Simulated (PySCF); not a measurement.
# cyclobutanol (C₄H₈O): NMR shifts, electronic excitations and K edges in gas and solvents

Aim: compute the NMR shifts, electronic excitations and K edges of cyclobutanol (C₄H₈O) (`OC1CCC1`), and see what a dielectric continuum does where one was used.

Computed with PySCF 2.14.0, with density-fitted response routines of our own, on a single molecule, in the gas phase or a continuum. Atoms count from 0, in the outputs and in this text.

### 1 The starting structure

13 atoms, charge 0, multiplicity 1; geometry from: GFN2-xTB.

Bonds of the start (Å): O0–C1 1.40, C1–C2 1.54, C2–C3 1.54, C3–C4 1.54, C4–C1 1.54, O0–H5 0.96, C1–H6 1.10, C2–H7 1.09, C2–H8 1.09, C3–H9 1.09, C3–H10 1.09, C4–H11 1.09, C4–H12 1.09.

### 2 Optimising the geometry at PBE0-D3(BJ)/def2-SVP

The job: settings as JSON, then the geometry in Å.

```
{"job": {"xc": "PBE0", "basis": "def2-SVP", "d3": "d3bj", "grid": 1, "kind": "geom"}, "charge": 0, "multiplicity": 1}
O      1.689132    -0.942357    -0.630939
C      0.686293    -0.489004     0.238208
C      0.295650     1.002370     0.152925
C     -1.177099     0.584280     0.023164
C     -0.731579    -0.866475    -0.214640
H      2.527400    -0.540985    -0.379327
H      0.899169    -0.804193     1.269208
H      0.681796     1.462979    -0.754319
H      0.553078     1.620005     1.011094
H     -1.734314     1.050675    -0.785513
H     -1.729926     0.705869     0.952076
H     -1.231959    -1.637506     0.365257
H     -0.732029    -1.145174    -1.264922
```

The run is started by

```sh
$ OMP_NUM_THREADS=1 python probes_run.py task.json out
```

The driver reads the jobs from task.json and runs them one after another.

Output:

```text
step   0  E = -231.99786061  max force = 0.011466
step   1  E = -231.99963454  max force = 0.001627
step   2  E = -231.99970926  max force = 0.000825
step   3  E = -231.99988964  max force = 0.003300
step   4  E = -232.00000951  max force = 0.003734
step   5  E = -232.00007710  max force = 0.001975
step   6  E = -232.00010479  max force = 0.000282
step   7  E = -232.00010705  max force = 0.000331
optimisation converged
```

Run time: 85 s. Hardware: 1 thread, shared host.

The steps of the relaxation:

```csv
step,energy from step 0 (eV),largest force component (eV/Å)
0,0.0000,0.5896
1,-0.0483,0.0837
2,-0.0503,0.0424
3,-0.0552,0.1697
4,-0.0585,0.1920
5,-0.0603,0.1016
6,-0.0611,0.0145
7,-0.0611,0.0170
```

Close pairs (by a distance rule), those that changed most:

```csv
bond,before (Å),after (Å),change (Å)
C4–H12,1.087,1.101,+0.015
C4–H11,1.087,1.100,+0.013
C3–H10,1.088,1.101,+0.013
C2–H7,1.088,1.101,+0.013
C2–H8,1.088,1.101,+0.013
C3–H9,1.087,1.099,+0.012
C1–H6,1.099,1.109,+0.010
O0–C1,1.402,1.393,-0.010
```

The next job starts from the end point, and lists it.

```csv
at the end point,value
point group (found at 0.08 Å tolerance),C1
"rotational constants (GHz, main isotopes)","10.280, 4.373, 3.468"
dipole moment (D),1.45
```

### 3 Shielding tensors: PBE0/pcSseg-1 in benzene

The job: settings as JSON, then the geometry in Å.

```
{"job": {"kind": "nmr", "xc": "PBE0", "basis": "pcSseg-1", "solvent": "benzene", "pop": true}, "charge": 0, "multiplicity": 1}
O      1.554352    -1.017510    -0.173163
C      0.476916    -0.431831     0.487223
C      0.157243     1.061507     0.266053
C     -1.332731     0.672118     0.230661
C     -0.898115    -0.770181    -0.091699
H      2.364671    -0.755352     0.275579
H      0.494968    -0.655855     1.573542
H      0.514261     1.360669    -0.732084
H      0.500006     1.797573     1.009941
H     -1.981077     1.186871    -0.492858
H     -1.797990     0.746142     1.225800
H     -1.458676    -1.613078     0.339136
H     -0.796657    -0.923662    -1.177513
```

Method: GIAO PBE0/pcSseg-1 NMR shielding, non-relativistic, IEF-PCM benzene.

Output:

```text
coarse grid: 10392 points
cycle   1  E = -232.0204675300  dE =  5.907e-01  |g| = 6.147e-01  |ddm| = 3.048e+00
cycle   2  E = -231.9751164672  dE =  4.535e-02  |g| = 8.074e-01  |ddm| = 1.169e+00
cycle   3  E = -232.0935388906  dE = -1.184e-01  |g| = 5.643e-02  |ddm| = 7.231e-01
cycle   4  E = -232.0939832999  dE = -4.444e-04  |g| = 3.099e-02  |ddm| = 6.205e-02
cycle   5  E = -232.0942033515  dE = -2.201e-04  |g| = 3.669e-03  |ddm| = 2.727e-02
cycle   6  E = -232.0942061360  dE = -2.785e-06  |g| = 5.808e-04  |ddm| = 3.505e-03
final grid: 99016 points
cycle   7  E = -232.1358889346  dE = -2.555e-05  |g| = 9.517e-03  |ddm| = 2.314e-02
cycle   8  E = -232.1358710335  dE =  1.790e-05  |g| = 1.344e-02  |ddm| = 1.712e-02
cycle   9  E = -232.1359087557  dE = -3.772e-05  |g| = 7.230e-04  |ddm| = 9.990e-03
cycle  10  E = -232.1359088540  dE = -9.833e-08  |g| = 1.989e-04  |ddm| = 7.389e-04
cycle  11  E = -232.1359088615  dE = -7.456e-09  |g| = 2.487e-05  |ddm| = 1.671e-04
cycle  12  E = -232.1359088616  dE = -1.322e-10  |g| = 3.940e-06  |ddm| = 3.322e-05
converged SCF energy = -232.1359088616

GIAO shielding tensors (ppm)
atom      isotropic    diamagn.    paramagn.     s11        s22        s33       span
  0 O      270.269     387.435    -117.166    235.657    258.727    316.425     80.768
  1 C      116.178     243.544    -127.366     87.948    104.503    156.083     68.135
  2 C      149.017     250.446    -101.430    135.261    140.024    171.765     36.504
  3 C      171.792     249.108     -77.316    157.348    177.175    180.852     23.504
  4 C      151.976     248.996     -97.020    136.986    146.887    172.055     35.069
  5 H       30.354      30.785      -0.431     21.547     26.495     43.020     21.473
  6 H       27.183      30.319      -3.136     23.068     28.083     30.397      7.329
  7 H       29.560      30.467      -0.906     27.404     27.949     33.327      5.923
  8 H       29.249      30.141      -0.893     25.895     26.505     35.346      9.451
  9 H       29.716      29.050       0.665     25.705     26.660     36.782     11.078
 10 H       29.955      29.784       0.171     26.747     27.294     35.824      9.077
 11 H       29.123      29.429      -0.306     25.639     26.087     35.643     10.004
 12 H       29.390      30.065      -0.675     27.222     27.803     33.144      5.922
```

Wall time 32 s (1 thread, shared host).

The references, computed at this level on geometries of the same kind, shield at (ppm): 1H TMS 31.25, 13C TMS 184.9, 17O H2O 338.8. Their shielding less the atom's gives the shift. The references are single molecules in the same continuum, so shifts against H2O, NH3, PH3, H3PO4 or CFCl3 are not on the usual liquid scales and can be off by tens of ppm. Atoms listed in one row are averaged.

```csv
atoms,environment,σ (ppm),δ (ppm)
C1,sp3 CH bonded to O,116.2,68.7
"C2, C4",sp3 CH2 in a ring,150.5,34.4
C3,sp3 CH2 in a ring,171.8,13.1
H6,hydrogen on an sp3 CH bonded to O,27.18,4.07
"H8, H11",hydrogen on an sp3 CH2 in a ring,29.19,2.07
"H7, H12",hydrogen on an sp3 CH2 in a ring,29.47,1.78
H9,hydrogen on an sp3 CH2 in a ring,29.72,1.54
H10,hydrogen on an sp3 CH2 in a ring,29.95,1.30
H5,hydrogen on an alcohol oxygen,30.35,0.90
O0,alcohol oxygen,270.3,68.5
```

The run also stored atomic charges by several schemes (e):

```csv
atoms,Mulliken,IAO,Hirshfeld,ESP fit
O0,-0.45,-0.55,-0.24,-0.68
C1,0.04,0.10,0.04,0.39
"C2, C4",-0.21,-0.28,-0.08,-0.26
C3,-0.26,-0.26,-0.07,-0.06
```

Mayer bond orders: O0–C1 0.98, C1–C2 1.00, C2–C3 1.02, C3–C4 1.02, C4–C1 1.00.

Ring of atoms C1, C2, C3, C4: NICS(0) -4.6, NICS(1) -2.7, NICS(1)zz 1.2 ppm (means of both faces).

### 4 NMR shieldings: PBE0/pcSseg-1 in chloroform

Settings changed since step 3:

```diff
@@ -1,2 +1,2 @@
-{"job": {"kind": "nmr", "xc": "PBE0", "basis": "pcSseg-1", "solvent": "benzene", "pop": true}, "charge": 0, "multiplicity": 1}
+{"job": {"kind": "nmr", "xc": "PBE0", "basis": "pcSseg-1", "solvent": "chloroform", "pop": false}, "charge": 0, "multiplicity": 1}
 O      1.554352    -1.017510    -0.173163
```

Method: GIAO PBE0/pcSseg-1 NMR shielding, non-relativistic, IEF-PCM chloroform.

Output:

```text
coarse grid: 10392 points
cycle   1  E = -232.0238341477  dE =  5.874e-01  |g| = 6.100e-01  |ddm| = 3.048e+00
cycle   2  E = -231.9813678374  dE =  4.247e-02  |g| = 7.942e-01  |ddm| = 1.125e+00
cycle   3  E = -232.0954714584  dE = -1.141e-01  |g| = 5.479e-02  |ddm| = 6.894e-01
cycle   4  E = -232.0958883026  dE = -4.168e-04  |g| = 3.014e-02  |ddm| = 5.922e-02
cycle   5  E = -232.0960964497  dE = -2.081e-04  |g| = 3.466e-03  |ddm| = 2.613e-02
cycle   6  E = -232.0960989490  dE = -2.499e-06  |g| = 4.885e-04  |ddm| = 3.146e-03
final grid: 99016 points
cycle   7  E = -232.1377677636  dE = -2.577e-05  |g| = 9.436e-03  |ddm| = 2.311e-02
cycle   8  E = -232.1377506307  dE =  1.713e-05  |g| = 1.325e-02  |ddm| = 1.679e-02
cycle   9  E = -232.1377872487  dE = -3.662e-05  |g| = 7.097e-04  |ddm| = 9.724e-03
cycle  10  E = -232.1377873432  dE = -9.452e-08  |g| = 1.935e-04  |ddm| = 7.016e-04
cycle  11  E = -232.1377873503  dE = -7.081e-09  |g| = 2.392e-05  |ddm| = 1.613e-04
cycle  12  E = -232.1377873504  dE = -1.243e-10  |g| = 3.589e-06  |ddm| = 3.100e-05
converged SCF energy = -232.1377873504

GIAO shielding tensors (ppm)
atom      isotropic    diamagn.    paramagn.     s11        s22        s33       span
  0 O      272.417     388.010    -115.593    237.668    261.463    318.120     80.452
  1 C      116.365     243.524    -127.159     88.049    104.648    156.398     68.349
  2 C      149.030     250.448    -101.418    135.258    140.060    171.772     36.514
  3 C      172.001     249.156     -77.155    157.526    177.389    181.088     23.562
  4 C      152.116     249.210     -97.093    137.216    146.957    172.177     34.961
  5 H       30.090      30.682      -0.592     21.235     26.100     42.935     21.700
  6 H       27.130      30.269      -3.140     23.014     28.006     30.368      7.354
  7 H       29.571      30.485      -0.914     27.415     27.961     33.336      5.920
  8 H       29.205      30.096      -0.892     25.842     26.447     35.325      9.484
  9 H       29.711      29.044       0.666     25.692     26.649     36.791     11.100
 10 H       29.923      29.751       0.172     26.696     27.249     35.825      9.129
 11 H       29.115      29.438      -0.323     25.627     26.077     35.641     10.014
 12 H       29.435      30.136      -0.701     27.272     27.859     33.172      5.901
```

Wall time 27 s (1 thread, shared host).

Key values: δ C1 68.8, C2 34.6, C3 13.2, O0 68.6, H6 4.12, H8 2.09 ppm (means over like atoms).

### 5 NMR shieldings: WP04/pcSseg-1 in chloroform

Settings changed since step 4:

```diff
@@ -1,2 +1,2 @@
-{"job": {"kind": "nmr", "xc": "PBE0", "basis": "pcSseg-1", "solvent": "chloroform", "pop": false}, "charge": 0, "multiplicity": 1}
+{"job": {"kind": "nmr", "xc": "WP04", "basis": "pcSseg-1", "solvent": "chloroform", "pop": false}, "charge": 0, "multiplicity": 1}
 O      1.554352    -1.017510    -0.173163
```

With the program's defaults for keys left out, this is: GIAO WP04/pcSseg-1 NMR shielding, non-relativistic, IEF-PCM chloroform.

Output:

```text
coarse grid: 10392 points
cycle   1  E = -237.7436038008  dE =  5.136e-01  |g| = 9.553e-01  |ddm| = 3.146e+00
cycle   2  E = -237.5533279856  dE =  1.903e-01  |g| = 1.373e+00  |ddm| = 1.850e+00
cycle   3  E = -237.9144317522  dE = -3.611e-01  |g| = 1.119e-01  |ddm| = 1.290e+00
cycle   4  E = -237.9161456668  dE = -1.714e-03  |g| = 6.020e-02  |ddm| = 1.187e-01
cycle   5  E = -237.9169919128  dE = -8.462e-04  |g| = 6.001e-03  |ddm| = 4.867e-02
cycle   6  E = -237.9169993025  dE = -7.390e-06  |g| = 9.476e-04  |ddm| = 6.071e-03
final grid: 99016 points
cycle   7  E = -237.9787070757  dE = -5.493e-05  |g| = 8.855e-03  |ddm| = 2.868e-02
cycle   8  E = -237.9786861812  dE =  2.089e-05  |g| = 1.323e-02  |ddm| = 1.620e-02
cycle   9  E = -237.9787254301  dE = -3.925e-05  |g| = 1.001e-03  |ddm| = 9.627e-03
cycle  10  E = -237.9787256020  dE = -1.720e-07  |g| = 2.575e-04  |ddm| = 8.956e-04
cycle  11  E = -237.9787256138  dE = -1.172e-08  |g| = 3.062e-05  |ddm| = 1.897e-04
cycle  12  E = -237.9787256140  dE = -1.930e-10  |g| = 6.564e-06  |ddm| = 3.528e-05
converged SCF energy = -237.9787256140

GIAO shielding tensors (ppm)
atom      isotropic    diamagn.    paramagn.     s11        s22        s33       span
  0 O      263.475     390.973    -127.498    227.031    249.918    313.476     86.445
  1 C      101.451     246.194    -144.743     72.587     90.417    141.349     68.762
  2 C      135.302     252.262    -116.960    121.834    126.554    157.518     35.684
  3 C      155.812     251.090     -95.278    141.598    160.273    165.565     23.966
  4 C      138.252     251.128    -112.876    123.336    133.206    158.214     34.878
  5 H       30.219      30.991      -0.772     21.687     26.391     42.579     20.892
  6 H       27.613      31.007      -3.394     23.722     28.540     30.577      6.854
  7 H       29.846      31.619      -1.772     27.952     28.287     33.299      5.347
  8 H       29.589      30.489      -0.900     26.565     27.100     35.102      8.537
  9 H       30.033      29.502       0.531     26.379     27.313     36.407     10.028
 10 H       30.254      30.155       0.099     27.263     27.943     35.557      8.294
 11 H       29.510      29.769      -0.259     26.381     26.773     35.377      8.997
 12 H       29.747      31.237      -1.489     27.802     28.253     33.186      5.384
```

It took 25 s on 1 thread, shared host.

In short: δ C1 71.7, C2 36.3, C3 17.3, O0 61.4, H6 3.94, H8 2.00 ppm (means over like atoms).

### 6 Shielding tensors: wB97X-D/pcSseg-1 in chloroform

Settings changed since step 5:

```diff
@@ -1,2 +1,2 @@
-{"job": {"kind": "nmr", "xc": "WP04", "basis": "pcSseg-1", "solvent": "chloroform", "pop": false}, "charge": 0, "multiplicity": 1}
+{"job": {"kind": "nmr", "xc": "wB97X-D", "basis": "pcSseg-1", "solvent": "chloroform", "pop": false}, "charge": 0, "multiplicity": 1}
 O      1.554352    -1.017510    -0.173163
```

Level: GIAO wB97X-D/pcSseg-1 NMR shielding, non-relativistic, IEF-PCM chloroform.

Output:

```text
coarse grid: 10392 points
cycle   1  E = -232.2246627847  dE =  7.755e-01  |g| = 5.995e-01  |ddm| = 3.033e+00
cycle   2  E = -232.2258396878  dE = -1.177e-03  |g| = 6.360e-01  |ddm| = 8.266e-01
cycle   3  E = -232.2911035561  dE = -6.526e-02  |g| = 4.224e-02  |ddm| = 4.294e-01
cycle   4  E = -232.2914320336  dE = -3.285e-04  |g| = 1.982e-02  |ddm| = 4.072e-02
cycle   5  E = -232.2915252555  dE = -9.322e-05  |g| = 3.891e-03  |ddm| = 1.832e-02
cycle   6  E = -232.2915293781  dE = -4.123e-06  |g| = 3.986e-04  |ddm| = 4.037e-03
final grid: 99016 points
cycle   7  E = -232.3345586413  dE = -1.717e-04  |g| = 4.188e-03  |ddm| = 4.178e-02
cycle   8  E = -232.3345624663  dE = -3.825e-06  |g| = 3.288e-03  |ddm| = 9.197e-03
cycle   9  E = -232.3345647205  dE = -2.254e-06  |g| = 6.486e-04  |ddm| = 2.535e-03
cycle  10  E = -232.3345648530  dE = -1.325e-07  |g| = 3.386e-04  |ddm| = 1.298e-03
cycle  11  E = -232.3345648754  dE = -2.248e-08  |g| = 5.159e-05  |ddm| = 3.485e-04
cycle  12  E = -232.3345648769  dE = -1.500e-09  |g| = 1.109e-05  |ddm| = 1.544e-04
cycle  13  E = -232.3345648770  dE = -6.884e-11  |g| = 2.329e-06  |ddm| = 3.375e-05
converged SCF energy = -232.3345648770

GIAO shielding tensors (ppm)
atom      isotropic    diamagn.    paramagn.     s11        s22        s33       span
  0 O      276.477     388.781    -112.304    242.199    264.381    322.850     80.651
  1 C      117.341     243.753    -126.412     89.098    105.218    157.708     68.609
  2 C      149.591     250.659    -101.067    136.111    140.662    172.000     35.889
  3 C      172.277     249.317     -77.041    158.139    177.815    180.876     22.738
  4 C      152.649     249.453     -96.804    138.301    147.242    172.404     34.103
  5 H       30.202      30.712      -0.511     21.334     26.201     43.070     21.736
  6 H       27.326      30.447      -3.121     23.192     28.204     30.583      7.391
  7 H       29.693      30.715      -1.022     27.530     28.017     33.532      6.002
  8 H       29.353      30.181      -0.828     25.988     26.600     35.472      9.485
  9 H       29.839      29.169       0.670     25.836     26.758     36.923     11.087
 10 H       30.074      29.889       0.185     26.818     27.372     36.033      9.214
 11 H       29.266      29.532      -0.266     25.782     26.245     35.771      9.990
 12 H       29.569      30.371      -0.802     27.386     27.941     33.379      5.993
```

Run time: 32 s. Hardware: 1 thread, shared host.

Key values: δ C1 67.9, C2 34.2, C3 13.0, O0 63.1, H6 4.03, H8 2.05 ppm (means over like atoms).

### 7 Excited states and response: CAM-B3LYP/def2-SVPD

Settings changed since step 6:

```diff
@@ -1,2 +1,2 @@
-{"job": {"kind": "nmr", "xc": "wB97X-D", "basis": "pcSseg-1", "solvent": "chloroform", "pop": false}, "charge": 0, "multiplicity": 1}
+{"job": {"kind": "uv", "xc": "CAM-B3LYP", "basis": "def2-SVPD", "dynamic": true, "nstates": 6, "ntriplets": 0}, "charge": 0, "multiplicity": 1}
 O      1.554352    -1.017510    -0.173163
```

Method: TDDFT CAM-B3LYP/def2-SVPD, vertical, gas phase, core orbitals frozen in the response.

Output:

```text
coarse grid: 10392 points
cycle   1  E = -232.0373808619  dE =  6.941e-01  |g| = 5.869e-01  |ddm| = 4.992e+00
cycle   2  E = -232.0135677877  dE =  2.381e-02  |g| = 7.213e-01  |ddm| = 1.385e+00
cycle   3  E = -232.1068389022  dE = -9.327e-02  |g| = 5.462e-02  |ddm| = 7.206e-01
cycle   4  E = -232.1073310262  dE = -4.921e-04  |g| = 2.688e-02  |ddm| = 1.059e-01
cycle   5  E = -232.1075038395  dE = -1.728e-04  |g| = 4.202e-03  |ddm| = 5.861e-02
cycle   6  E = -232.1075082567  dE = -4.417e-06  |g| = 5.213e-04  |ddm| = 1.029e-02
final grid: 99016 points
cycle   7  E = -232.1592501837  dE = -3.230e-05  |g| = 3.292e-03  |ddm| = 8.578e-02
cycle   8  E = -232.1592504039  dE = -2.202e-07  |g| = 3.291e-03  |ddm| = 1.440e-02
cycle   9  E = -232.1592530461  dE = -2.642e-06  |g| = 2.437e-04  |ddm| = 6.521e-03
cycle  10  E = -232.1592530515  dE = -5.379e-09  |g| = 2.184e-04  |ddm| = 7.246e-04
cycle  11  E = -232.1592530602  dE = -8.705e-09  |g| = 1.393e-05  |ddm| = 2.410e-04
cycle  12  E = -232.1592530603  dE = -7.816e-11  |g| = 3.799e-06  |ddm| = 5.899e-05
converged SCF energy = -232.1592530603

Static polarisability (au): isotropic 51.806, principal 47.213 52.323 55.881

Singlet excitations
state   eV       nm        f      main configurations
  1   6.8199    181.8   0.00796   H->L 0.91
  2   7.9385    156.2   0.01681   H->L+1 0.76
  3   8.1802    151.6   0.01404   H-1->L 0.86
  4   8.2333    150.6   0.03886   H->L+2 0.62, H->L+3 0.20, H->L+1 0.10
  5   8.5483    145.0   0.00518   H->L+3 0.68, H->L+2 0.24
  6   8.6981    142.5   0.02101   H-1->L+1 0.88
```

Run time: 50 s. Hardware: 1 thread, shared host.

Frontier orbitals and where they lie:

```csv
orbital,eV,atoms
HOMO−3,-11.00,"C3 30 %, C4 27 %, H10 9 %"
HOMO−2,-10.66,"C3 25 %, C2 18 %, C4 16 %"
HOMO−1,-10.08,"C4 21 %, C1 20 %, C2 14 %"
HOMO,-9.12,"O0 46 %, C1 16 %, C2 16 %"
LUMO,1.23,"O0 32 %, H5 19 %, C1 14 %"
LUMO+1,1.65,"C3 24 %, H9 14 %, H10 13 %"
LUMO+2,2.12,"H7 17 %, C2 15 %, O0 13 %"
```

With each of the 6 states as a Gaussian band of 0.4 eV half-width at 1/e, the curve within the window shown has maxima at 182 nm (ε 320), 151 nm (ε 2,900) L/(mol cm). Beyond the last state computed it falls off for lack of states. The curve at chosen wavelengths:

```
 nm  ε (L/mol/cm)
138           594
140           976
143          1620
145          2053
148          2623
150          2837
153          2721
155          2364
158          1622
160          1140
162           744
165           354
167           215
170           141
172           151
175           211
177           259
179           298
182           323
184           312
187           262
189           216
192           146
194           106
197            60
199            39
```

Ground-state properties from the same run:

```csv
property,computed
dipole moment (D),1.57
polarisability (Å³),7.68
HOMO–LUMO gap (eV),10.34
−ε(HOMO) (eV),9.12
C6 with itself (au),1228
```

### 8 Excited states and response: CAM-B3LYP/def2-SVPD in benzene

Settings changed since step 7:

```diff
@@ -1,2 +1,2 @@
-{"job": {"kind": "uv", "xc": "CAM-B3LYP", "basis": "def2-SVPD", "dynamic": true, "nstates": 6, "ntriplets": 0}, "charge": 0, "multiplicity": 1}
+{"job": {"kind": "uv", "xc": "CAM-B3LYP", "basis": "def2-SVPD", "solvent": "benzene", "nstates": 6, "ntriplets": 0}, "charge": 0, "multiplicity": 1}
 O      1.554352    -1.017510    -0.173163
```

With the program's defaults for keys left out, this is: TDDFT CAM-B3LYP/def2-SVPD, vertical, IEF-PCM benzene (non-equilibrium linear response), core orbitals frozen in the response.

Output:

```text
coarse grid: 10392 points
cycle   1  E = -232.0432779374  dE =  6.884e-01  |g| = 5.777e-01  |ddm| = 4.987e+00
cycle   2  E = -232.0231723983  dE =  2.011e-02  |g| = 6.988e-01  |ddm| = 1.332e+00
cycle   3  E = -232.1101194429  dE = -8.695e-02  |g| = 5.262e-02  |ddm| = 6.863e-01
cycle   4  E = -232.1105770304  dE = -4.576e-04  |g| = 2.596e-02  |ddm| = 1.024e-01
cycle   5  E = -232.1107382083  dE = -1.612e-04  |g| = 3.947e-03  |ddm| = 5.604e-02
cycle   6  E = -232.1107421492  dE = -3.941e-06  |g| = 4.391e-04  |ddm| = 9.461e-03
final grid: 99016 points
cycle   7  E = -232.1624622056  dE = -3.240e-05  |g| = 3.225e-03  |ddm| = 8.552e-02
cycle   8  E = -232.1624624988  dE = -2.933e-07  |g| = 3.181e-03  |ddm| = 1.428e-02
cycle   9  E = -232.1624649618  dE = -2.463e-06  |g| = 2.515e-04  |ddm| = 6.345e-03
cycle  10  E = -232.1624649680  dE = -6.159e-09  |g| = 2.177e-04  |ddm| = 6.949e-04
cycle  11  E = -232.1624649766  dE = -8.670e-09  |g| = 1.289e-05  |ddm| = 2.456e-04
cycle  12  E = -232.1624649767  dE = -7.424e-11  |g| = 3.391e-06  |ddm| = 5.481e-05
converged SCF energy = -232.1624649767

Static polarisability (au): isotropic 58.606, principal 53.866 59.336 62.617

Singlet excitations
state   eV       nm        f      main configurations
  1   6.9647    178.0   0.01105   H->L 0.91
  2   7.9942    155.1   0.02208   H->L+1 0.75
  3   8.2368    150.5   0.05643   H->L+2 0.52, H->L+3 0.27, H->L+1 0.10
  4   8.2604    150.1   0.01988   H-1->L 0.84
  5   8.5396    145.2   0.00512   H->L+3 0.60, H->L+2 0.32
  6   8.7050    142.4   0.02959   H-1->L+1 0.89
```

Wall time 45 s (1 thread, shared host).

In short: HOMO -9.09 eV, LUMO 1.38 eV; lowest singlet 6.96 eV.

(Continued in part 2 of 2.)
